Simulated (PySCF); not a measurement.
**C₆H₁₀: a tour of settings**

Which settings matter for C₆H₁₀ (`C=CC1CCC1`)?

The runs use PySCF 2.14.0, with density-fitted response routines of our own; the level of theory stands in each step. All values are computed, except where a source is named. Atoms are numbered from 0 throughout.

### 1 The starting structure

16 atoms, charge 0, multiplicity 1; geometry from: GFN2-xTB.

Bonds of the start (Å): C0–C1 1.32, C1–C2 1.49, C2–C3 1.55, C3–C4 1.53, C4–C5 1.53, C5–C2 1.55, C0–H6 1.08, C0–H7 1.08, C1–H8 1.08, C2–H9 1.09, C3–H10 1.09, C3–H11 1.09, C4–H12 1.09, C4–H13 1.09, C5–H14 1.09, C5–H15 1.09.

### 2 Excited states and response: BHandHLYP/def2-TZVP

What the job is given:

```
{"job": {"kind": "uv", "xc": "BHandHLYP", "basis": "def2-TZVP", "nstates": 1, "ntriplets": 5, "tda": false, "scf": {"conv": 1e-06, "level_shift": 0.2}}, "charge": 0, "multiplicity": 1}
C     -2.491371    -0.730348    -0.075626
C     -1.354286    -0.130745     0.224960
C     -0.076935    -0.312584    -0.517600
C      1.112722    -0.704969     0.389395
C      1.677068     0.716358     0.259981
C      0.647521     1.014396    -0.838604
H     -2.569809    -1.411951    -0.907153
H     -3.391154    -0.569539     0.493856
H     -1.302025     0.548011     1.066773
H     -0.233096    -0.968880    -1.375276
H      1.750368    -1.463495    -0.059165
H      0.843052    -1.021361     1.394963
H      2.720673     0.785579    -0.039690
H      1.531710     1.316482     1.155883
H      1.077317     1.028068    -1.837725
H      0.050648     1.913923    -0.701152
```

With the program's defaults for keys left out, this is: TDDFT BHandHLYP/def2-TZVP, vertical, gas phase, core orbitals frozen in the response.

Command:

```sh
$ OMP_NUM_THREADS=1 python probes_run.py task.json out
```

The driver reads the jobs from task.json and runs them one after another.

The log of the run:

```text
final grid: 120968 points
cycle   1  E = -234.5068021723  dE =  9.086e-01  |g| = 2.868e-01  |ddm| = 2.797e+00
cycle   2  E = -234.5319364964  dE = -2.513e-02  |g| = 7.879e-02  |ddm| = 3.176e-01
cycle   3  E = -234.5338508137  dE = -1.914e-03  |g| = 3.618e-02  |ddm| = 1.215e-01
cycle   4  E = -234.5342265666  dE = -3.758e-04  |g| = 6.845e-03  |ddm| = 4.875e-02
cycle   5  E = -234.5342487671  dE = -2.220e-05  |g| = 3.069e-03  |ddm| = 1.693e-02
cycle   6  E = -234.5342528565  dE = -4.089e-06  |g| = 7.133e-04  |ddm| = 7.134e-03
cycle   7  E = -234.5342532649  dE = -4.084e-07  |g| = 2.318e-04  |ddm| = 2.886e-03
level shift removed, Fock matrix diagonalised once more
converged SCF energy = -234.5342532649

Static polarisability (au): isotropic 68.156, principal 58.440 58.911 87.119

Singlet excitations
state   eV       nm        f      main configurations
  1   7.4142    167.2   0.55151   H->L 0.96

Triplet excitations (Tamm-Dancoff, eV): 4.3704 7.7025 7.8144 7.9001 8.2085
```

Run time: 25 s. Hardware: 1 thread of Arm Neoverse V2, shared host.

Frontier orbitals and where they lie:

| orbital | eV | atoms |
| --- | --- | --- |
| HOMO−3 | -10.11 | C2 13 %, C4 12 %, C3 11 % |
| HOMO−2 | -10.03 | C5 23 %, C3 22 %, C4 22 % |
| HOMO−1 | -9.75 | C2 23 %, C4 22 %, C5 16 % |
| HOMO | -8.20 | C0 44 %, C1 33 %, C2 8 % |
| LUMO | 1.54 | C0 42 %, C1 32 %, C2 6 % |
| LUMO+1 | 2.00 | H13 15 %, H12 12 %, H14 11 % |
| LUMO+2 | 2.24 | H9 20 %, H13 10 %, C2 9 % |

With each of the 1 states as a Gaussian band of 0.4 eV half-width at 1/e, the curve within the window shown has maxima at 168 nm (ε 22,000) L/(mol cm). Beyond the last state computed it falls off for lack of states. The curve at chosen wavelengths:

```tsv
nm	ε (L/mol/cm)
161	12724
162	15001
163	17164
164	19080
165	20627
166	21708
167	22261
168	22263
169	21735
170	20731
171	19333
172	17644
173	15768
174	13811
175	11864
176	10001
177	8280
178	6736
179	5389
180	4241
181	3286
182	2508
```

Ground-state properties from the same run:

| property | computed |
| --- | --- |
| dipole moment (D) | 0.45 |
| polarisability (Å³) | 10.10 |
| HOMO–LUMO gap (eV) | 9.74 |
| −ε(HOMO) (eV) | 8.20 |

### 3 J couplings: wB97X/STO-3G

Same as in step 2 but for these lines:

```diff
@@ -1,2 +1,2 @@
-{"job": {"kind": "uv", "xc": "BHandHLYP", "basis": "def2-TZVP", "nstates": 1, "ntriplets": 5, "tda": false, "scf": {"conv": 1e-06, "level_shift": 0.2}}, "charge": 0, "multiplicity": 1}
+{"job": {"kind": "j", "xc": "wB97X", "basis": "STO-3G"}, "charge": 0, "multiplicity": 1}
 C     -2.491371    -0.730348    -0.075626
```

With the program's defaults for keys left out, this is: wB97X/STO-3G indirect spin-spin coupling, non-relativistic, gas phase.

The log of the run:

```text
coarse grid: 12720 points
cycle   1  E = -231.7911391374  dE =  1.111e+00  |g| = 1.449e-01  |ddm| = 4.933e+00
cycle   2  E = -231.8005320451  dE = -9.393e-03  |g| = 3.846e-02  |ddm| = 3.084e-01
cycle   3  E = -231.8010446897  dE = -5.126e-04  |g| = 2.029e-02  |ddm| = 8.173e-02
cycle   4  E = -231.8011651418  dE = -1.205e-04  |g| = 5.737e-03  |ddm| = 3.110e-02
cycle   5  E = -231.8011747407  dE = -9.599e-06  |g| = 3.894e-04  |ddm| = 6.876e-03
final grid: 120968 points
cycle   6  E = -231.7743340926  dE = -6.753e-05  |g| = 2.258e-03  |ddm| = 2.188e-02
cycle   7  E = -231.7743363004  dE = -2.208e-06  |g| = 6.161e-04  |ddm| = 4.632e-03
cycle   8  E = -231.7743364193  dE = -1.189e-07  |g| = 4.085e-04  |ddm| = 1.413e-03
cycle   9  E = -231.7743364674  dE = -4.812e-08  |g| = 6.275e-05  |ddm| = 5.410e-04
cycle  10  E = -231.7743364686  dE = -1.222e-09  |g| = 8.732e-06  |ddm| = 8.371e-05
cycle  11  E = -231.7743364687  dE = -4.695e-11  |g| = 2.283e-06  |ddm| = 1.755e-05
converged SCF energy = -231.7743364687

Indirect spin-spin couplings (Hz)
  i      j    bonds     total        FC       PSO       DSO        SD
  0 C    1 C    1     49.613    57.255    -7.820     0.179         -
  0 C    2 C    2     -2.146    -1.935    -0.187    -0.024         -
  0 C    3 C    3      3.023     3.101    -0.025    -0.053         -
  0 C    4 C    4     -0.383    -0.324     0.013    -0.072         -
  0 C    5 C    3      2.910     2.994    -0.027    -0.057         -
  0 C    6 H    1    119.598   119.282    -0.458     0.775         -
  0 C    7 H    1    120.768   120.491    -0.465     0.741         -
  0 C    8 H    2     -7.323    -5.219    -1.609    -0.495         -
  0 C    9 H    3      1.911     2.213    -0.346     0.044         -
  0 C   10 H    4     -0.152     0.101    -0.002    -0.251         -
  0 C   11 H    4     -0.554    -0.432    -0.002    -0.120         -
  0 C   12 H    5     -0.249     0.025     0.047    -0.321         -
  0 C   14 H    4     -0.156     0.102     0.002    -0.261         -
  0 C   15 H    4     -0.558    -0.414     0.000    -0.145         -
  1 C    2 C    1     30.347    31.345    -1.268     0.269         -
  1 C    3 C    2     -3.584    -3.564    -0.050     0.029         -
  1 C    4 C    3      0.508     0.516     0.009    -0.017         -
  1 C    5 C    2     -3.356    -3.334    -0.051     0.029         -
  1 C    6 H    2     -8.381    -6.261    -1.644    -0.476         -
  1 C    7 H    2     -7.651    -5.522    -1.627    -0.503         -
  1 C    8 H    1    117.894   117.343    -0.538     1.089         -
  1 C    9 H    2     -4.577    -4.262    -0.245    -0.070         -
  1 C   10 H    3      2.464     2.703     0.090    -0.329         -
  1 C   11 H    3      2.693     2.443     0.030     0.220         -
  1 C   12 H    4     -0.582    -0.314     0.099    -0.367         -
  1 C   14 H    3      2.576     2.815     0.090    -0.329         -
  1 C   15 H    3      2.734     2.497     0.021     0.216         -
  2 C    3 C    1     22.004    21.397     0.362     0.246         -
  2 C    4 C    2     -5.400    -5.276    -0.175     0.052         -
  2 C    5 C    1     22.105    21.508     0.351     0.246         -
  2 C    6 H    3      3.738     3.787    -0.124     0.074         -
  2 C    7 H    3      6.363     6.806    -0.016    -0.427         -
  2 C    8 H    2     -1.504    -1.211    -0.193    -0.100         -
  2 C    9 H    1    103.623   102.787    -0.372     1.208         -
  2 C   10 H    2     -4.148    -4.224     0.154    -0.078         -
  2 C   11 H    2     -4.092    -4.146     0.163    -0.109         -
  2 C   12 H    3      3.514     3.888     0.031    -0.404         -
  2 C   13 H    3      0.940     1.176    -0.005    -0.232         -
  2 C   14 H    2     -4.150    -4.223     0.153    -0.080         -
  2 C   15 H    2     -4.103    -4.155     0.163    -0.111         -
  3 C    4 C    1     22.321    21.794     0.316     0.211         -
  3 C    5 C    2     -6.418    -6.305    -0.152     0.039         -
  3 C    6 H    4     -1.744    -1.610     0.018    -0.153         -
  3 C    7 H    4     -1.788    -1.563     0.034    -0.259         -
  3 C    8 H    3      1.656     1.615    -0.012     0.053         -
  3 C    9 H    2     -4.091    -4.090     0.135    -0.136         -
  3 C   10 H    1    100.957   100.363    -0.369     0.963         -
  3 C   11 H    1    101.791   101.194    -0.382     0.980         -
  3 C   12 H    2     -4.277    -4.202     0.140    -0.216         -
  3 C   13 H    2     -4.564    -4.535     0.138    -0.166         -
  3 C   14 H    3      0.888     1.156     0.007    -0.275         -
  3 C   15 H    3      3.470     3.881     0.035    -0.446         -
  4 C    5 C    1     22.328    21.803     0.314     0.211         -
  4 C    8 H    4     -0.169    -0.231    -0.026     0.088         -
  4 C    9 H    3      3.104     3.498     0.027    -0.421         -
  4 C   10 H    2     -4.467    -4.429     0.145    -0.183         -
  4 C   11 H    2     -4.154    -4.087     0.138    -0.205         -
  4 C   12 H    1    101.682   101.088    -0.328     0.922         -
  4 C   13 H    1    100.772   100.149    -0.327     0.950         -
  4 C   14 H    2     -4.475    -4.437     0.145    -0.183         -
  4 C   15 H    2     -4.165    -4.098     0.139    -0.205         -
  5 C    6 H    4     -1.622    -1.470     0.022    -0.174         -
  5 C    7 H    4     -1.608    -1.381     0.035    -0.262         -
  5 C    8 H    3      1.770     1.704    -0.017     0.082         -
  5 C    9 H    2     -3.998    -3.994     0.134    -0.138         -
  5 C   10 H    3      0.882     1.150     0.007    -0.275         -
  5 C   11 H    3      3.454     3.865     0.034    -0.446         -
  5 C   12 H    2     -4.290    -4.214     0.140    -0.215         -
  5 C   13 H    2     -4.554    -4.525     0.138    -0.167         -
  5 C   14 H    1    100.979   100.381    -0.366     0.963         -
  5 C   15 H    1    101.729   101.129    -0.379     0.980         -
  6 H    7 H    2     -6.651    -3.970     0.698    -3.379         -
  6 H    8 H    3     13.526    16.768    -0.025    -3.217         -
  6 H    9 H    4      0.930    -0.249    -0.484     1.664         -
  6 H   10 H    5     -0.432    -0.015     0.072    -0.489         -
  6 H   11 H    5     -0.289     0.267     0.085    -0.641         -
  6 H   12 H    6     -0.799     0.004     0.213    -1.016         -
  6 H   13 H    6     -0.852    -0.020     0.195    -1.027         -
  6 H   14 H    5     -0.477    -0.010     0.089    -0.557         -
  6 H   15 H    5     -0.397     0.238     0.108    -0.743         -
  7 H    8 H    3      7.923     8.904    -0.397    -0.583         -
  7 H    9 H    4     -2.293    -0.823     0.151    -1.622         -
  7 H   10 H    5     -0.861     0.107     0.197    -1.166         -
  7 H   11 H    5     -0.158     0.359     0.071    -0.587         -
  7 H   12 H    6     -0.877     0.016     0.216    -1.109         -
  7 H   13 H    6     -0.530     0.009     0.099    -0.638         -
  7 H   14 H    5     -0.848     0.120     0.199    -1.167         -
  7 H   15 H    5     -0.212     0.323     0.076    -0.610         -
  8 H    9 H    3      7.373     9.688     0.444    -2.760         -
  8 H   10 H    4     -1.551    -0.255     0.359    -1.655         -
  8 H   11 H    4      0.434    -0.311    -0.228     0.973         -
  8 H   12 H    5     -0.928     0.052     0.279    -1.259         -
  8 H   13 H    5      1.041     0.088    -0.291     1.244         -
  8 H   14 H    4     -1.548    -0.282     0.350    -1.616         -
  8 H   15 H    4      0.613    -0.288    -0.268     1.169         -
  9 H   10 H    3      5.547     5.386    -0.165     0.326         -
  9 H   11 H    3      1.251     2.750     0.379    -1.878         -
  9 H   13 H    4     -2.360    -0.578     0.481    -2.263         -
  9 H   14 H    3      5.469     5.315    -0.164     0.318         -
  9 H   15 H    3      1.230     2.735     0.378    -1.883         -
 10 H   11 H    2    -13.308   -11.575     0.445    -2.178         -
 10 H   12 H    3      5.783     5.855    -0.108     0.036         -
 10 H   13 H    3      4.528     6.506     0.485    -2.463         -
 10 H   14 H    4     -0.532    -0.058     0.041    -0.515         -
 10 H   15 H    4     -2.335    -0.528     0.484    -2.292         -
 11 H   12 H    3      1.275     2.887     0.374    -1.987         -
 11 H   13 H    3      5.864     5.867    -0.132     0.128         -
 11 H   14 H    4     -2.336    -0.529     0.485    -2.292         -
 11 H   15 H    4      0.229     1.487     0.327    -1.585         -
 12 H   13 H    2    -13.461   -11.675     0.484    -2.270         -
 12 H   14 H    3      5.803     5.871    -0.109     0.040         -
 12 H   15 H    3      1.280     2.889     0.374    -1.984         -
 13 H   14 H    3      4.529     6.506     0.486    -2.463         -
 13 H   15 H    3      5.859     5.863    -0.130     0.126         -
 14 H   15 H    2    -13.376   -11.649     0.445    -2.173         -
```

Wall time 3.8 s (1 thread of Arm Neoverse V2, shared host).

The basis is not made for couplings: without tight functions at the nuclei these values are rough.

Couplings of 1 Hz or more, nine at most for each number of bonds, with means over like pairs (isotopes 13C, 1H):

| pair | bonds | J (Hz) | Fermi contact (Hz) | dihedral (°) |
| --- | --- | --- | --- | --- |
| C0–H7 | 1 | 120.8 | 120.5 | – |
| C0–H6 | 1 | 119.6 | 119.3 | – |
| C1–H8 | 1 | 117.9 | 117.3 | – |
| C2–H9 | 1 | 103.6 | 102.8 | – |
| C3–H11 | 1 | 101.8 | 101.2 | – |
| C4–H12 | 1 | 101.7 | 101.1 | – |
| C3–H10 | 1 | 101.0 | 100.4 | – |
| C4–H13 | 1 | 100.8 | 100.1 | – |
| C0–C1 | 1 | 49.6 | 57.3 | – |
| H12–H13 | 2 | -13.5 | -11.7 | – |
| H10–H11 | 2 | -13.3 | -11.6 | – |
| C1–H6 | 2 | -8.4 | -6.3 | – |
| C1–H7 | 2 | -7.7 | -5.5 | – |
| C0–H8 | 2 | -7.3 | -5.2 | – |
| H6–H7 | 2 | -6.7 | -4.0 | – |
| C3–C5 | 2 | -6.4 | -6.3 | – |
| C2–C4 | 2 | -5.4 | -5.3 | – |
| C1–H9 | 2 | -4.6 | -4.3 | – |
| H6–H8 | 3 | 13.5 | 16.8 | -180 |
| H7–H8 | 3 | 7.9 | 8.9 | 0 |
| H8–H9 | 3 | 7.4 | 9.7 | -177 |
| C2–H7 | 3 | 6.4 | 6.8 | 180 |
| H11–H13 | 3 | 5.9 | 5.9 | -13 |
| H10–H12 | 3 | 5.8 | 5.9 | -14 |
| H9–H10 | 3 | 5.5 | 5.4 | 11 |
| H10–H13 | 3 | 4.5 | 6.5 | -140 |
| C2–H6 | 3 | 3.7 | 3.8 | 0 |
| H9–H13 | 4 | -2.4 | -0.6 | – |
| H10–H15 | 4 | -2.3 | -0.5 | – |
| H7–H9 | 4 | -2.3 | -0.8 | – |
| C3–H7 | 4 | -1.7 | -1.5 | – |
| C3–H6 | 4 | -1.7 | -1.5 | – |
| H8–H10 | 4 | -1.5 | -0.3 | – |

The spin-dipole term was not solved, so all couplings lack that part.

### 4 NMR shieldings: M06-2X/pcSseg-1

Same as in step 3 but for these lines:

```diff
@@ -1,2 +1,2 @@
-{"job": {"kind": "j", "xc": "wB97X", "basis": "STO-3G"}, "charge": 0, "multiplicity": 1}
+{"job": {"kind": "nmr", "xc": "M06-2X", "basis": "pcSseg-1", "pop": false, "gauge": [0, 0, 0], "scf": {"max_cycle": 65}}, "charge": 0, "multiplicity": 1}
 C     -2.491371    -0.730348    -0.075626
```

With the program's defaults for keys left out, this is: common gauge origin M06-2X/pcSseg-1 NMR shielding, non-relativistic, gas phase.

The log of the run:

```text
final grid: 120968 points
cycle   1  E = -234.4288300322  dE =  1.043e+00  |g| = 2.825e-01  |ddm| = 3.458e+00
cycle   2  E = -234.4444972025  dE = -1.567e-02  |g| = 1.804e-01  |ddm| = 3.971e-01
cycle   3  E = -234.4527634040  dE = -8.266e-03  |g| = 3.880e-02  |ddm| = 1.759e-01
cycle   4  E = -234.4531154072  dE = -3.520e-04  |g| = 1.205e-02  |ddm| = 4.026e-02
cycle   5  E = -234.4531476790  dE = -3.227e-05  |g| = 2.772e-03  |ddm| = 1.241e-02
cycle   6  E = -234.4531495447  dE = -1.866e-06  |g| = 7.883e-04  |ddm| = 2.873e-03
cycle   7  E = -234.4531496830  dE = -1.383e-07  |g| = 3.387e-04  |ddm| = 8.301e-04
cycle   8  E = -234.4531497117  dE = -2.869e-08  |g| = 3.237e-05  |ddm| = 3.192e-04
cycle   9  E = -234.4531497120  dE = -3.104e-10  |g| = 1.205e-05  |ddm| = 6.746e-05
converged SCF energy = -234.4531497120

GIAO shielding tensors (ppm)
atom      isotropic    diamagn.    paramagn.     s11        s22        s33       span
  0 C       38.425     285.111    -246.685   -112.478     72.639    155.114    267.592
  1 C       34.666     418.144    -383.478    -95.165     26.298    172.866    268.031
  2 C      167.263     444.315    -277.052    146.806    168.749    186.234     39.427
  3 C      171.520     382.398    -210.877    156.120    170.142    188.299     32.178
  4 C      175.947     346.215    -170.267    167.424    172.460    187.957     20.533
  5 C      170.948     376.482    -205.534    155.522    169.948    187.375     31.853
  6 H       18.034      -3.769      21.803     -4.629     15.106     43.625     48.254
  7 H        7.795     -76.414      84.209    -13.573      3.646     33.312     46.885
  8 H       38.288      94.764     -56.476     21.563     40.971     52.330     30.767
  9 H       37.855      69.527     -31.672     27.689     31.824     54.052     26.363
 10 H       29.051      13.973      15.077     20.199     22.972     43.982     23.783
 11 H       37.027      65.297     -28.271     25.510     36.623     48.947     23.438
 12 H       21.646     -41.225      62.871     11.256     12.939     40.744     29.488
 13 H       32.409      40.688      -8.279     21.427     27.120     48.680     27.253
 14 H       28.224       7.466      20.758     18.964     21.935     43.772     24.808
 15 H       35.850      56.167     -20.317     23.828     34.668     49.054     25.226
```

Wall time 11 s (1 thread of Arm Neoverse V2, shared host).

A normal end doesn't make this result sound: a common gauge origin replaces GIAOs, so the shieldings depend on where the origin lies.

[end of part 1 of 2]
